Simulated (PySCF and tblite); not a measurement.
Values are calculated unless marked as measured or tabulated.
4 constitutional isomers of C7H8:

```
isomer                                                    SMILES
     A  [CH:1]1=[CH:2][C@@H:3]2[C@@H:4]3[CH2:5][C@H:6]1[C@H:7]23
     B      [CH:1]1=[CH:2][C@H:3]2[CH:4]=[CH:5][C@@H:6]1[CH2:7]2
     C     [CH:1]1=[CH:2][C@@H:3]2[CH:4]=[CH:5][C@@H:6]2[CH2:7]1
     D          [CH2:1]=[CH:2][CH:3]1[CH:4]=[CH:5][CH:6]=[CH:7]1
```

Each isomer is a Boltzmann average at 298.15 K over at most 4 conformers: GFN2-xTB geometries, energies B3LYP/pcSseg-1 (IEF-PCM, chloroform) (D3(BJ) added where defined), GFN2-xTB thermal terms. Programs: PySCF with density fitting and tblite.

Equilibrium rotational constants and dipole components of each isomer's leading conformer, in random order:

```json
{"set": "P", "A (MHz)": "7063", "B (MHz)": "1956", "C (MHz)": "1664", "abs μa": "0.02", "abs μb": "0.00", "abs μc (D)": "0.11"}
{"set": "Q", "A (MHz)": "4330", "B (MHz)": "3720", "C (MHz)": "3292", "abs μa": "0.00", "abs μb": "0.00", "abs μc (D)": "0.12"}
{"set": "R", "A (MHz)": "5066", "B (MHz)": "3251", "C (MHz)": "2399", "abs μa": "0.10", "abs μb": "0.20", "abs μc (D)": "0.09"}
{"set": "S", "A (MHz)": "4722", "B (MHz)": "3899", "C (MHz)": "2994", "abs μa": "0.66", "abs μb": "0.06", "abs μc (D)": "0.16"}
```

Q: Match sets and isomers.

A: P is D (Cs), Q is B (C2v), R is C (C1), S is A (C1).

The whole study took 4.2 min on 1 thread of Arm Neoverse V2, shared host (rough), peak memory 1 GiB, launched as `OMP_NUM_THREADS=1 python ens_run.py task.json out`.
